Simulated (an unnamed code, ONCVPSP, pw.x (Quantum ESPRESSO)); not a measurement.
**pw.x on bcc At: one setting changed**

Potential: optimised norm-conserving Vanderbilt (ONCV), ONCVPSP 4.0.1.1 (patched build), PBE; core [Kr] 4d10 4f14, reference 5s2 5p6 5d10 6s2 6p5; waves: 5s+6s: rc 1.50 bohr, ncon 4, nbas 8, qcut 8.3 1/bohr, 2 projectors; 5p+6p: rc 1.45 bohr, ncon 5, nbas 10, qcut 8.6 1/bohr, 2 projectors; 5d: rc 1.80 bohr, ncon 4, nbas 9, qcut 8.1 1/bohr, 2 projectors, debl 1.9 Ha; local part: polynomial inside 1.05 bohr (lpopt 2, dvloc0 -1 Ha); core correction: Teter function, fcfact 4.5, rcfact 1.75.

The reference run (k-mesh 11³, cutoffs 85/340 Ry, Fermi–Dirac 0.01 Ry, mixing_beta 0.4, conv_thr 1e-9, no spin) gives -0.12 GPa at 40.611 Å³/atom, where all-electron LAPW gives -0.07 GPa. This run, with its own iteration cap, changes k-mesh shift to 1.

```
&control
  calculation='scf', prefix='x', pseudo_dir='./', outdir='./tmp', tstress=.true., disk_io='none'
/
&system
  ibrav=0, nat=1, ntyp=1, ecutwfc=85, ecutrho=340, nbnd=21,
  occupations='smearing', smearing='fd', degauss=0.01
/
&electrons
  conv_thr=1e-09, mixing_beta=0.4, electron_maxstep=60
/
ATOMIC_SPECIES
At 1.0 At.UPF
CELL_PARAMETERS angstrom
  -2.16534897 2.16534897 2.16534897
  2.16534897 -2.16534897 2.16534897
  2.16534897 2.16534897 -2.16534897
ATOMIC_POSITIONS crystal
At 0.0000 0.0000 0.0000
K_POINTS automatic
11 11 11 1 1 1
```

```bash
pw.x < At.scf.in > At.scf.out
```

Problem. How does the run end?

Solution. It converges in 6 iterations; the free energy moves by -2.1 meV/atom and the pressure by -0.07 GPa.

```
Message from routine setup:
     using ibrav=0 with symmetry is DISCOURAGED, use correct ibrav instead
     lattice parameter (alat)  =       7.0874  a.u.
     unit-cell volume          =     274.0566 (a.u.)^3
     number of electrons       =        25.00
     number of Kohn-Sham states=           21
     kinetic-energy cutoff     =      85.0000  Ry
     charge density cutoff     =     340.0000  Ry
     scf convergence threshold =      1.0E-09
     Exchange-correlation= PBE
     number of k points=    56  Fermi-Dirac smearing, width (Ry)=  0.0100
     iteration #  1     ecut=    85.00 Ry     beta= 0.40
     c_bands:  1 eigenvalues not converged
     c_bands:  1 eigenvalues not converged
     c_bands:  1 eigenvalues not converged
     total energy              =    -579.51597549 Ry
     estimated scf accuracy    <       0.00089782 Ry
     iteration #  2     ecut=    85.00 Ry     beta= 0.40
     total energy              =    -579.51605275 Ry
     estimated scf accuracy    <       0.00021657 Ry
     iteration #  3     ecut=    85.00 Ry     beta= 0.40
     total energy              =    -579.51607674 Ry
     estimated scf accuracy    <       0.00001407 Ry
     iteration #  4     ecut=    85.00 Ry     beta= 0.40
     total energy              =    -579.51607876 Ry
     estimated scf accuracy    <       0.00000041 Ry
     iteration #  5     ecut=    85.00 Ry     beta= 0.40
     total energy              =    -579.51607877 Ry
     estimated scf accuracy    <       0.00000033 Ry
     iteration #  6     ecut=    85.00 Ry     beta= 0.40
     the Fermi energy is     9.2269 ev
!    total energy              =    -579.51607885 Ry
     estimated scf accuracy    <          8.3E-10 Ry
     smearing contrib. (-TS)   =      -0.00706826 Ry
     The total energy is F=E-TS. E is the sum of the following terms:
     one-electron contribution =    -374.08557238 Ry
     hartree contribution      =     173.80755432 Ry
     xc contribution           =    -101.30243556 Ry
     ewald contribution        =    -277.92855697 Ry
     convergence has been achieved in   6 iterations
          total   stress  (Ry/bohr**3)                   (kbar)     P=       -1.83
     Message from routine punch:
     Nothing written, as per user request (disk_io='none')
```

The run took about 59 s on one core of a shared host (Neoverse-V1, 32 threads, 247 GiB, load 10).

The version of Quantum ESPRESSO was 7.5.
